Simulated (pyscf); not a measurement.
# Routes from F–CH(F)–O–SiH₃

Candidate steps break at most two bonds and form at most two. Each was searched with GFN2-xTB (tblite) first. Single points on ωB97X-D3(BJ)/def2-SVP structures (PySCF, gas phase). Energies: ωB97M-D3(BJ)/def2-TZVP, kcal/mol, from the reactant's lowest minimum found, singlet surface.

```json
[
 {"products": "O=CH–F + F–SiH₃", "type": "elimination", "ΔE‡": "30.7", "ΔE": "-3.0", "ΔG‡ 298 K": "30.0", "ΔG‡ 900 K": "31.7", "ν‡ (cm⁻¹)": "455i"},
 {"products": "F–C:–O–SiH₃ [singlet] + HF", "type": "1,1-elimination", "ΔE‡": "65.5", "ΔE": "+54.1", "ΔG‡ 298 K": "61.1", "ΔG‡ 900 K": "59.4", "ν‡ (cm⁻¹)": "1252i"},
 {"products": "O=C(F)–F + SiH₄", "type": "elimination", "ΔE‡": "69.4", "ΔE": "+34.7", "ΔG‡ 298 K": "66.7", "ΔG‡ 900 K": "68.1", "ν‡ (cm⁻¹)": "742i"},
 {"products": "HO–SiH₃ + F–C:–F [singlet]", "type": "1,1-elimination", "ΔE‡": "82.6", "ΔE": "+59.0", "ΔG‡ 298 K": "77.3", "ΔG‡ 900 K": "75.0", "ν‡ (cm⁻¹)": "1501i"}
]
```

Row 2: On the product side the descent ends in a bound adduct, 10.7 kcal/mol under the separated species and 21.0 kcal/mol under the saddle at ωB97X-D3(BJ)/def2-TZVP. 

Plain bond fissions and candidates not yet searched are not listed, and one of them may be faster. Each barrier is that of the saddle found; lower ones may exist.
